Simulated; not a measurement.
C₆H₁₂, a cluster cut from cubic diamond. The state is a triplet with charge 0. Geometry PBE0-D4/def2-SVP, that of the neutral singlet; atoms count from 1.

| atom | x (Å) | y (Å) | z (Å) |
| --- | --- | --- | --- |
| C1 | -1.4688 | 0.1231 | 0.0311 |
| C2 | 0.6196 | -1.0213 | 0.8639 |
| C3 | 0.7824 | 1.2145 | -0.2932 |
| C4 | -0.6196 | 1.0212 | -0.8640 |
| C5 | 1.4688 | -0.1231 | -0.0311 |
| C6 | -0.7825 | -1.2145 | 0.2933 |
| H7 | -2.4632 | -0.0365 | -0.4172 |
| H8 | -1.6431 | 0.6350 | 0.9955 |
| H9 | 1.1132 | -1.9962 | 1.0092 |
| H10 | 0.5415 | -0.5620 | 1.8667 |
| H11 | 1.3921 | 1.8329 | -0.9723 |
| H12 | 0.7116 | 1.7764 | 0.6565 |
| H13 | -0.5413 | 0.5617 | -1.8667 |
| H14 | -1.1132 | 1.9961 | -1.0095 |
| H15 | 1.6431 | -0.6349 | -0.9956 |
| H16 | 2.4632 | 0.0365 | 0.4171 |
| H17 | -0.7118 | -1.7765 | -0.6563 |
| H18 | -1.3921 | -1.8327 | 0.9726 |

At PBE0-D4/def2-TZVP a singlet of charge 0 lies 8.20 eV below the triplet at the same geometry.

Estimate the Mulliken populations from the PBE0/def2-TZVP orbitals of the program.


| atom | charge (e) | spin (α − β) |
| --- | --- | --- |
| C1 | 0.07 | -0.10 |
| C2 | 0.07 | -0.10 |
| C3 | 0.13 | -0.22 |
| C4 | 0.07 | -0.10 |
| C5 | 0.07 | -0.10 |
| C6 | 0.13 | -0.22 |
| H7 | -0.04 | 0.25 |
| H8 | -0.04 | 0.17 |
| H9 | -0.04 | 0.25 |
| H10 | -0.04 | 0.17 |
| H11 | -0.06 | 0.39 |
| H12 | -0.04 | 0.18 |
| H13 | -0.04 | 0.17 |
| H14 | -0.04 | 0.25 |
| H15 | -0.04 | 0.17 |
| H16 | -0.04 | 0.25 |
| H17 | -0.04 | 0.18 |
| H18 | -0.06 | 0.39 |
Mulliken values depend strongly on the basis.

Where does the spin sit?

Summed by element: C -0.84, H 2.84, of 2 unpaired in all. Largest on single atoms: H18 0.39, H11 0.39, H9 0.25.

And the Mayer bond orders between heavy atoms (over 0.3)?

C1–C4 1.02 (1.53 Å); C1–C6 1.19 (1.53 Å); C2–C5 1.02 (1.53 Å); C2–C6 1.19 (1.53 Å); C3–C4 1.19 (1.53 Å); C3–C5 1.19 (1.53 Å).
